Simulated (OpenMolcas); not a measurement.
**A workflow on CH4N2O (SMILES NC(N)=O)**

Wanted: a single-point energy (HF/ANO-S-VDZP), then a single-point energy (CASSCF(10,10)/ANO-S-VDZP), then a single-point energy (CASPT2(10,10)/ANO-S-VDZP) of CH4N2O. 

The calculation is run with OpenMolcas 26.06.

**1. The molecule**

CH4N2O: 8 atoms, total charge 0, spin state singlet. SMILES: `NC(N)=O`. Geometry: relaxed at GFN2-xTB. This is one conformer, not always the lowest.

Bond lengths: N1–C2 1.373 Å, C2–N3 1.372 Å, C2–O4 1.208 Å, N1–H5 1.006 Å, N1–H6 1.006 Å, N3–H7 1.006 Å, N3–H8 1.005 Å. Angles: N1–C2–N3 114.1°, N1–C2–O4 123.0°, N3–C2–O4 122.9°, C2–N1–H5 115.5°, C2–N1–H6 119.8°, C2–N3–H7 115.7°, C2–N3–H8 119.9°, H5–N1–H6 116.2°, H7–N3–H8 116.4°.

**2. The energy at HF/ANO-S-VDZP (RICD fitting) (run 1)**

step1.input

```
* CH4N2O Hartree-Fock

&GATEWAY
 Coord
 8
 bohr
 N     -0.22119244     2.15867195    -0.45493267
 C     -0.47490707    -0.40372109    -0.76815477
 N      0.63506136    -1.81336229     1.10433705
 O     -1.57805359    -1.33690564    -2.53635261
 H     -1.33456238     3.23173403    -1.56233107
 H      0.18857577     2.86533503     1.26095755
 H      0.82473317    -3.66931901     0.73831600
 H      1.96034519    -1.03243297     2.21816053
 Basis=ANO-S-VDZP
 Group=NoSym
 RICD

&SEWARD

&SCF
 PrOrbitals=0
```

Command:

```sh
$ export MOLCAS_MEM=1860
$ pymolcas step1.input > step1.log
```

Standard output:

```text
--- Start Module: gateway ---
[...]
--- Stop Module: gateway /rc=_RC_ALL_IS_WELL_ ---
--- Start Module: seward ---
[...]
      Basis functions           76
--- Stop Module: seward /rc=_RC_ALL_IS_WELL_ ---
[...]
--- Start Module: scf ---
[...]
       Convergence after  12 Iterations
[...]
::    Total SCF energy                               -224.0436197028
[...]
      Total spin, S                                     0.0000000000
[...]
      Total electronic charge=   32.000000
      Total            charge=   -0.000000
[...]
      Dipole Moment (debye):
      Origin of the operator (angstrom)=   -0.2071   -0.1762   -0.3351
                   X=  2.1444E+00               Y=  1.8246E+00               Z=  3.4834E+00           Total=  4.4790E+00
      Quadrupole Moment (debye*angstrom):
[...]
--- Stop Module: scf /rc=_RC_ALL_IS_WELL_ ---
[...]
```

Wall time 3.3 s (1 thread of Arm Neoverse V1, shared host); peak memory 0.083 GiB.

**3. A single-point energy at CASSCF(10,10)/ANO-S-VDZP (RICD fitting) (run 2)**

step2.input

```
* CH4N2O CASSCF
>>> EXPORT MOLCAS_PRINT=2

&gateway
 coord
 8
 bohr
 N     -0.22119244     2.15867195    -0.45493267
 C     -0.47490707    -0.40372109    -0.76815477
 N      0.63506136    -1.81336229     1.10433705
 O     -1.57805359    -1.33690564    -2.53635261
 H     -1.33456238     3.23173403    -1.56233107
 H      0.18857577     2.86533503     1.26095755
 H      0.82473317    -3.66931901     0.73831600
 H      1.96034519    -1.03243297     2.21816053
 basis = ANO-S-VDZP
 group = NoSym
 ricd

&seward

&rasscf
 fileorb = $CurrDir/step1.ScfOrb
 spin = 1
 nactel = 10 0 0
 inactive = 11
 ras2 = 10
 orblisting = Nothing
 orbappear = Compact
```

Command:

```sh
$ export MOLCAS_MEM=1860
$ pymolcas step2.input > step2.log
```

Standard output:

```text
--- Start Module: gateway ---
[...]
--- Stop Module: gateway /rc=_RC_ALL_IS_WELL_ ---
--- Start Module: seward ---
[...]
      Basis functions           76
--- Stop Module: seward /rc=_RC_ALL_IS_WELL_ ---
[...]
--- Start Module: rasscf ---
[...]
      Number of active orbitals                 10
[...]
      Spin quantum number                      0.0
[...]
      Active orbitals                           10
[...]
      Number of CSFs                         19404
[...]
      Number of root(s) required                 1
[...]
 ###    WARNING: Large orbital rotation.                                     ###
 ###############################################################################
      Molecular orbital  17 of symmetry 1 MO space 2  weight is    0.475359
[...]
 ###    WARNING: Large orbital rotation.                                     ###
 ###############################################################################
      Molecular orbital  18 of symmetry 1 MO space 2  weight is    0.019609
[...]
 ###    WARNING: Large orbital rotation.                                     ###
 ###############################################################################
      Molecular orbital  20 of symmetry 1 MO space 2  weight is    0.122186
[...]
      Convergence after 39 iterations
[...]
      printout of CI-coefficients larger than  0.05 for root  1
      energy=    -224.189408
      conf/sym  1111111111     Coeff  Weight
             1  2222200000  -0.97172 0.94425
            32  2222000200   0.09372 0.00878
            61  22u2d0ud00   0.05967 0.00356
            95  u222d00ud0  -0.05943 0.00353
           164  2202202000   0.05661 0.00321
           207  2022220000   0.05131 0.00263
[...]
      Natural orbitals and occupation numbers for root  1
      sym 1:   1.977081   1.984348   1.975869   1.988022   1.959331   0.013044   0.023846   0.043814   0.022716   0.011931
      ************************************************************************************************************************
      *                                                    Final results                                                     *
[...]
::    RASSCF root number  1 Total energy:   -224.18940794
[...]
      Total electronic charge=   32.000000
      Total            charge=   -0.000000
[...]
      Dipole Moment (debye):
      Origin of the operator (angstrom)=   -0.2071   -0.1762   -0.3351
                   X=  1.9745E+00               Y=  1.6119E+00               Z=  3.1806E+00           Total=  4.0759E+00
      Quadrupole Moment (debye*angstrom):
[...]
--- Stop Module: rasscf /rc=_RC_ALL_IS_WELL_ ---
[...]
```

It took 17 s on 1 thread of Arm Neoverse V1, shared host; peak memory 0.083 GiB.

**4. The energy at CASPT2(10,10)/ANO-S-VDZP (RICD fitting, ipea shift 0.25 Eh, pt2 variant SS) (run 3)**

step3.input

```
* CH4N2O CASPT2

&GATEWAY
 COORD
 8
 bohr
 N     -0.22119244     2.15867195    -0.45493267
 C     -0.47490707    -0.40372109    -0.76815477
 N      0.63506136    -1.81336229     1.10433705
 O     -1.57805359    -1.33690564    -2.53635261
 H     -1.33456238     3.23173403    -1.56233107
 H      0.18857577     2.86533503     1.26095755
 H      0.82473317    -3.66931901     0.73831600
 H      1.96034519    -1.03243297     2.21816053
 BASIS = ANO-S-VDZP
 GROUP = NoSym
 RICD

&SEWARD

&RASSCF
 FILEORB = $CurrDir/step2.RasOrb
 SPIN = 1
 NACTEL = 10 0 0
 INACTIVE = 11
 RAS2 = 10
 ORBLISTING = Nothing
 ORBAPPEAR = Compact

&CASPT2
 IMAGINARY = 0.2
```

Command:

```sh
$ export MOLCAS_MEM=1860
$ pymolcas step3.input > step3.log
```

Standard output:

```text
--- Start Module: gateway ---
[...]
--- Stop Module: gateway /rc=_RC_ALL_IS_WELL_ ---
[...]
      Basis functions           76
[...]
--- Start Module: rasscf ---
[...]
      Number of active orbitals                 10
[...]
      Spin quantum number                      0.0
[...]
      Active orbitals                           10
[...]
      Number of CSFs                         19404
[...]
      Number of root(s) required                 1
[...]
      Convergence after  6 iterations
[...]
      printout of CI-coefficients larger than  0.05 for root  1
      energy=    -224.189408
      conf/sym  1111111111     Coeff  Weight
             1  2222200000  -0.97172 0.94425
            32  2222000200   0.09373 0.00878
            61  22u2d0ud00   0.05966 0.00356
            95  u222d00ud0  -0.05943 0.00353
           164  2202202000   0.05661 0.00321
           207  2022220000   0.05132 0.00263
[...]
      Natural orbitals and occupation numbers for root  1
      sym 1:   1.977081   1.984346   1.975869   1.988022   1.959329   0.013044   0.023845   0.043817   0.022716   0.011931
      ************************************************************************************************************************
      *                                                    Final results                                                     *
[...]
::    RASSCF root number  1 Total energy:   -224.18940794
[...]
      Total electronic charge=   32.000000
      Total            charge=   -0.000000
[...]
      Dipole Moment (debye):
      Origin of the operator (angstrom)=   -0.2071   -0.1762   -0.3351
                   X=  1.9744E+00               Y=  1.6119E+00               Z=  3.1807E+00           Total=  4.0759E+00
      Quadrupole Moment (debye*angstrom):
[...]
--- Stop Module: rasscf /rc=_RC_ALL_IS_WELL_ ---
[...]
--- Start Module: caspt2 ---
[...]
      E2 (Variational):          -0.4920356788
      Total energy:            -224.6814436202
[...]
      Reference weight:           0.87259
[...]
::    CASPT2 Root  1     Total energy:   -224.68144362
[...]
--- Stop Module: caspt2 /rc=_RC_ALL_IS_WELL_ ---
[...]
```

Wall time 16 s (1 thread of Arm Neoverse V1, shared host); peak memory 0.083 GiB.

**5. What came out**

```
                                                       quantity          value
                             run 1, HF/ANO-S-VDZP: total energy  -224.04362 Eh
                            run 1, HF/ANO-S-VDZP: dipole moment         4.48 D
                              run 1, HF/ANO-S-VDZP: HOMO energy      -11.53 eV
                              run 1, HF/ANO-S-VDZP: LUMO energy        2.72 eV
                            run 1, HF/ANO-S-VDZP: HOMO–LUMO gap       14.26 eV
                  run 2, CASSCF(10,10)/ANO-S-VDZP: total energy  -224.18941 Eh
run 2, CASSCF(10,10)/ANO-S-VDZP: dipole moment (CASSCF density)         4.08 D
                  run 3, CASPT2(10,10)/ANO-S-VDZP: total energy  -224.68144 Eh
run 3, CASPT2(10,10)/ANO-S-VDZP: dipole moment (CASSCF density)         4.08 D
```

Mulliken charges (run 2, CASSCF(10,10)/ANO-S-VDZP) run from -0.37 on O4 to +0.26 on C2; they depend strongly on the basis.
